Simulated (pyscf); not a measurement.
**Concerted two-bond exchange: cyclic C₄H₄O (SMILES c1ccoc1) + formaldehyde (H₂C=O) → O=CH–CH=CH–CH₂–CH=O**

Gas phase, singlet surface, charge 0. Bonds broken: C3–O4, C10–H12. Bonds formed: C3–C10, C3–H12. Structures and frequencies: ωB97X-D3(BJ)/def2-SVP in PySCF.

Transition state (Å):

```xyz
13

C     -1.2070     1.4148     1.1411
C     -1.0245     0.1097     0.7435
C     -0.1526    -0.2328    -0.3120
O      0.3857     1.8862    -0.4546
C     -0.3957     2.3266     0.3969
H     -1.9420     1.7181     1.8871
H     -1.6417    -0.6899     1.1712
H      0.9362    -0.2691    -0.3793
H     -0.4793     3.4224     0.5604
C     -0.0712    -2.4313     0.1626
O     -0.8119    -2.9033     0.9576
H     -0.4414    -1.5052    -0.6028
H      0.9145    -2.8546    -0.1511
```

One imaginary mode, 897i cm⁻¹; descent along it reached the two sides named.

```
bond     change  reactant side (Å)  saddle  product side
-------  ------  -----------------  ------  ------------
C3–O4    breaks              1.356   2.191           2.8
C10–H12  breaks              1.117   1.257         2.140
C3–C10    forms                4.0   2.251         1.512
C3–H12    forms                3.3   1.337         1.105
```

Electronic energies relative to the separated reactants (kJ/mol):

| level | barrier | reaction energy | reverse barrier |
|---|---|---|---|
| ωB97X-D3(BJ)/def2-TZVP | 329.7 | -62.1 | 391.8 |
| PBE/def2-TZVP | 259.2 | -47.4 | 306.5 |
| r²SCAN/def2-TZVP | 269.0 | -53.6 | 322.6 |
| B3LYP-D3(BJ)/def2-TZVP | 287.4 | -61.7 | 349.1 |
| PBE0-D3(BJ)/def2-TZVP | 303.0 | -55.7 | 358.7 |
| M06-2X/def2-TZVP | 340.7 | -47.0 | 387.6 |
| ωB97M-D3(BJ)/def2-TZVP | 322.5 | -58.0 | 380.5 |
| HF/def2-TZVP | 391.7 | -63.0 | 454.7 |

With ωB97M-D3(BJ)/def2-TZVP energies and thermal terms (ideal gas, 1 atm, RRHO with modes under 100 cm⁻¹ raised to 100, one conformer, R ln 2 for chiral ones without a mode under 150 cm⁻¹), in kJ/mol:

```tsv
T (K)	ΔH‡	ΔG‡	ΔH	ΔG
298	311.9	352.4	-51.7	-12.0
600	316.1	391.7	-47.7	+26.7
900	320.2	428.6	-43.4	+62.9
1200	324.0	464.2	-38.7	+97.7
```

From the product side, H₂C=CH–CH•–CH=O + •HC=O lies, by one bond made or cut, 94.1 kJ/mol under this saddle at ωB97M-D3(BJ). This is the saddle that the search found; another between the same sides may lie lower.
